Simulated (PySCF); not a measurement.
C$_{3}$H$_{6}$Cl, charge +2, doublet, at a GFN2-xTB geometry of the parent state (a state made from the parent by changing its charge; the spin is typed, not shown lowest).

Here is a job for PySCF.
```python
from pyscf import gto, scf, dft

mol = gto.M(
    atom='''
C     0.83519170   -0.01173686   -0.93776301
C     2.08474253   -0.17763721   -0.16953693
C    -0.25450716    0.77739373   -0.46643008
H     0.67704263   -0.66350502   -1.78253322
H     2.08522732   -1.13752773    0.35804127
Cl   -1.35014793   -0.28336693    0.71590498
H     2.94854628   -0.18908383   -0.83515052
H     2.20315945    0.61218429    0.56844018
H     0.02373643    1.60046062    0.18458636
H    -0.97775952    1.06659151   -1.22138880
''',
    basis='3-21g',
    charge=2,
    spin=1,
    verbose=4,
)

mf = dft.ROKS(mol)
mf.xc = 'camb3lyp'
mf.kernel()
```

Task: What nuclear repulsion energy does CAMB3LYP/3-21G give?

Result: 150.0010 Eh

Task: Predict the number of basis functions from CAMB3LYP/3-21G.

Result: 52

Task: Predict the Mulliken (on the basis functions themselves) charges in atom order from CAMB3LYP/3-21G.

Result: C1 0.08, C2 -0.69, C3 -0.70, H4 0.42, H5 0.41, Cl6 0.82, H7 0.41, H8 0.34, H9 0.44, H10 0.46

Task: What total energy does CAMB3LYP/3-21G give?

Result: -574.224591 Ha

These values belong to the state on which the SCF converged, which isn't shown to be the lowest.
